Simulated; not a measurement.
# Molecular dynamics of C₂H₅FN₂S

The input (input.yaml):

```yaml
crystal:
  periodic: [false, false, false]
  atoms:
    - { symbol: "N", position_ang: [-1.328937, -0.837981, 0.565121] }
    - { symbol: C, position_ang: [-0.157283, -0.098981, 1.052703] }
    - { symbol: S, position_ang: [1.568208, -0.715538, 0.883137] }
    - { symbol: C, position_ang: [0.691216, 0.575832, -0.032001] }
    - { symbol: "N", position_ang: [0.263501, 0.200555, -1.416569] }
    - { symbol: F, position_ang: [1.07745, 1.898725, 0.108106] }
    - { symbol: H, position_ang: [-1.375685, -1.753744, 1.084642] }
    - { symbol: H, position_ang: [-1.06146, -1.086497, -0.42776] }
    - { symbol: H, position_ang: [-0.354362, 0.474431, 1.97289] }
    - { symbol: H, position_ang: [-0.369971, 0.982102, -1.736714] }
    - { symbol: H, position_ang: [1.112722, 0.304095, -2.032955] }
magnetization:
  spin_polarized: true
basis:
  gaussian: { orbitals: STO-3G }
hamiltonian:
  xc: pbe0
  dispersion: d4
md:
  timestep: 0.5
  n_steps: 59
  ensemble: nve
  temperature: 300.0
  initial_velocities: maxwell_boltzmann
  seed: 48591
```

Run as:

```bash
$ dft run input.yaml --threads 1 --pin off --max-ram 2048MiB --backend cpu --events-out ev --progress --plain --runs-dir out
```

It starts from a relaxed structure.

Output, in part (one step line in 2, the closing report, with atoms numbered from 0):

```
md step     0: t =     0.00 fs  T =   300.0 K  F+E_penalty+E_count = -18451.22716349 eV  E_kin = 0.349002 eV  conserved = -18450.87816149 eV  (26 SCF iters)
md step     2: t =     1.00 fs  T =   284.3 K  F+E_penalty+E_count = -18451.20859835 eV  E_kin = 0.330770 eV  conserved = -18450.87782841 eV  (28 SCF iters)
md step     4: t =     2.00 fs  T =   252.8 K  F+E_penalty+E_count = -18451.17137906 eV  E_kin = 0.294046 eV  conserved = -18450.87733277 eV  (28 SCF iters)
md step     6: t =     3.00 fs  T =   228.3 K  F+E_penalty+E_count = -18451.14301690 eV  E_kin = 0.265602 eV  conserved = -18450.87741443 eV  (28 SCF iters)
md step     8: t =     4.00 fs  T =   208.4 K  F+E_penalty+E_count = -18451.12021833 eV  E_kin = 0.242467 eV  conserved = -18450.87775089 eV  (28 SCF iters)
md step    10: t =     5.00 fs  T =   178.5 K  F+E_penalty+E_count = -18451.08532893 eV  E_kin = 0.207694 eV  conserved = -18450.87763455 eV  (23 SCF iters)
md step    12: t =     6.00 fs  T =   144.3 K  F+E_penalty+E_count = -18451.04505106 eV  E_kin = 0.167889 eV  conserved = -18450.87716234 eV  (23 SCF iters)
md step    14: t =     7.00 fs  T =   128.0 K  F+E_penalty+E_count = -18451.02586584 eV  E_kin = 0.148856 eV  conserved = -18450.87700986 eV  (22 SCF iters)
md step    16: t =     8.00 fs  T =   136.4 K  F+E_penalty+E_count = -18451.03614780 eV  E_kin = 0.158722 eV  conserved = -18450.87742531 eV  (22 SCF iters)
md step    18: t =     9.00 fs  T =   150.3 K  F+E_penalty+E_count = -18451.05260893 eV  E_kin = 0.174801 eV  conserved = -18450.87780829 eV  (23 SCF iters)
md step    20: t =    10.00 fs  T =   151.5 K  F+E_penalty+E_count = -18451.05388455 eV  E_kin = 0.176275 eV  conserved = -18450.87760930 eV  (27 SCF iters)
md step    22: t =    11.00 fs  T =   148.7 K  F+E_penalty+E_count = -18451.05029902 eV  E_kin = 0.173029 eV  conserved = -18450.87727015 eV  (22 SCF iters)
md step    24: t =    12.00 fs  T =   156.3 K  F+E_penalty+E_count = -18451.05938016 eV  E_kin = 0.181875 eV  conserved = -18450.87750501 eV  (21 SCF iters)
md step    26: t =    13.00 fs  T =   163.7 K  F+E_penalty+E_count = -18451.06835213 eV  E_kin = 0.190408 eV  conserved = -18450.87794451 eV  (23 SCF iters)
md step    28: t =    14.00 fs  T =   150.9 K  F+E_penalty+E_count = -18451.05334283 eV  E_kin = 0.175491 eV  conserved = -18450.87785189 eV  (23 SCF iters)
md step    30: t =    15.00 fs  T =   122.2 K  F+E_penalty+E_count = -18451.01950115 eV  E_kin = 0.142130 eV  conserved = -18450.87737092 eV  (23 SCF iters)
md step    32: t =    16.00 fs  T =   100.4 K  F+E_penalty+E_count = -18450.99399638 eV  E_kin = 0.116814 eV  conserved = -18450.87718272 eV  (23 SCF iters)
md step    34: t =    17.00 fs  T =    94.8 K  F+E_penalty+E_count = -18450.98781152 eV  E_kin = 0.110326 eV  conserved = -18450.87748516 eV  (22 SCF iters)
md step    36: t =    18.00 fs  T =    91.9 K  F+E_penalty+E_count = -18450.98467362 eV  E_kin = 0.106966 eV  conserved = -18450.87770798 eV  (23 SCF iters)
md step    38: t =    19.00 fs  T =    82.1 K  F+E_penalty+E_count = -18450.97293596 eV  E_kin = 0.095533 eV  conserved = -18450.87740340 eV  (23 SCF iters)
md step    40: t =    20.00 fs  T =    79.5 K  F+E_penalty+E_count = -18450.96953324 eV  E_kin = 0.092477 eV  conserved = -18450.87705606 eV  (23 SCF iters)
md step    42: t =    21.00 fs  T =    99.4 K  F+E_penalty+E_count = -18450.99297333 eV  E_kin = 0.115658 eV  conserved = -18450.87731495 eV  (23 SCF iters)
md step    44: t =    22.00 fs  T =   129.9 K  F+E_penalty+E_count = -18451.02895070 eV  E_kin = 0.151167 eV  conserved = -18450.87778411 eV  (27 SCF iters)
md step    46: t =    23.00 fs  T =   149.0 K  F+E_penalty+E_count = -18451.05112078 eV  E_kin = 0.173337 eV  conserved = -18450.87778364 eV  (23 SCF iters)
md step    48: t =    24.00 fs  T =   155.5 K  F+E_penalty+E_count = -18451.05839840 eV  E_kin = 0.180924 eV  conserved = -18450.87747429 eV  (23 SCF iters)
md step    50: t =    25.00 fs  T =   163.3 K  F+E_penalty+E_count = -18451.06740276 eV  E_kin = 0.189965 eV  conserved = -18450.87743778 eV  (23 SCF iters)
md step    52: t =    26.00 fs  T =   173.8 K  F+E_penalty+E_count = -18451.08000541 eV  E_kin = 0.202237 eV  conserved = -18450.87776883 eV  (23 SCF iters)
md step    54: t =    27.00 fs  T =   172.0 K  F+E_penalty+E_count = -18451.07806020 eV  E_kin = 0.200130 eV  conserved = -18450.87793017 eV  (23 SCF iters)
md step    56: t =    28.00 fs  T =   151.0 K  F+E_penalty+E_count = -18451.05331232 eV  E_kin = 0.175722 eV  conserved = -18450.87759039 eV  (23 SCF iters)
md step    58: t =    29.00 fs  T =   127.0 K  F+E_penalty+E_count = -18451.02496665 eV  E_kin = 0.147728 eV  conserved = -18450.87723842 eV  (23 SCF iters)
md step    59: t =    29.50 fs  T =   119.8 K  F+E_penalty+E_count = -18451.01664421 eV  E_kin = 0.139391 eV  conserved = -18450.87725290 eV  (26 SCF iters)
Total energy: -18451.01666110 eV, -678.0623557471 hartree
Atom 0 at    -1.379140    -0.878269     0.616841 Å, force     0.224253     1.006519     0.855831 eV/Å
Atom 1 at    -0.183001    -0.114119     1.002351 Å, force     0.445268     0.103858     0.337989 eV/Å
Atom 2 at     1.573430    -0.669354     0.875007 Å, force     0.374538    -1.550919     0.346649 eV/Å
Atom 3 at     0.704313     0.543439    -0.062029 Å, force    -1.381856     0.453385    -0.325574 eV/Å
Atom 4 at     0.287144     0.251017    -1.459507 Å, force     1.565438    -0.876115    -0.537672 eV/Å
Atom 5 at     1.098584     1.842392     0.144532 Å, force     0.112363     1.105935    -0.055168 eV/Å
Atom 6 at    -1.599499    -1.563625     1.383332 Å, force     0.151500    -0.108243    -0.059106 eV/Å
Atom 7 at    -1.106041    -1.426557    -0.213171 Å, force     0.151924    -0.589622    -0.840360 eV/Å
Atom 8 at    -0.293908     0.510490     1.894571 Å, force    -0.616887     0.028167     0.220083 eV/Å
Atom 9 at    -0.295227     1.051701    -1.792652 Å, force    -0.287631     0.505461     0.101981 eV/Å
Atom 10 at     1.200966     0.366227    -2.004208 Å, force    -0.738910    -0.078426    -0.044653 eV/Å
Dipole moment:     0.078464    -0.034124    -0.049567 e Å
```

The run went to its last step. The conserved energy stayed within 0.11 meV per atom of its start (net change 0.083 meV per atom), so the integration is sound. A run of 0.029 ps of so small a system gives no equilibrium averages. Limits of this set-up: minimal basis.

The same pairs are bonded in the first frame and the last. Pairs count as bonded within 1.25 times the sum of covalent radii (0.12 Å more for H–H).

Last frame:

```xyz
11
Properties=species:S:1:pos:R:3
N -1.379 -0.878 0.617
C -0.183 -0.114 1.002
S 1.573 -0.669 0.875
C 0.704 0.543 -0.062
N 0.287 0.251 -1.460
F 1.099 1.842 0.144
H -1.599 -1.564 1.383
H -1.106 -1.427 -0.213
H -0.294 0.510 1.895
H -0.295 1.052 -1.793
H 1.201 0.366 -2.004
```

The run took 6.2 min on 1 thread of Intel(R) Xeon(R) Platinum 8259CL CPU @ 2.50GHz (Skylake/Cascade Lake), on a shared host, peak memory 0.17 GiB.
